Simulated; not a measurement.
One 32-atom cell of fcc Cu (2×2×2 k mesh) on different hardware, wall time of one geometry. Timed on an otherwise idle machine. Each time is one whole self-consistent calculation from the program's own starting density, with atoms slightly displaced so that no symmetry helps. Runs that were refused, crashed or met a hardware fault are not listed.

| level | 1 x GB200 with 34 host threads | 1 x GB300 with 34 host threads | 4 x GB200 with 72 host threads | 72 threads on Grace (Neoverse V2), one socket | 94 threads on AMD EPYC 9R45 |
|---|---|---|---|---|---|
| PBE | 1.3 s | 1.6 s | 3.7 s | 1.8 s | 1.9 s |
| HSE06 | 12 s | 23 s | 14 s | 56 s | 40 s |
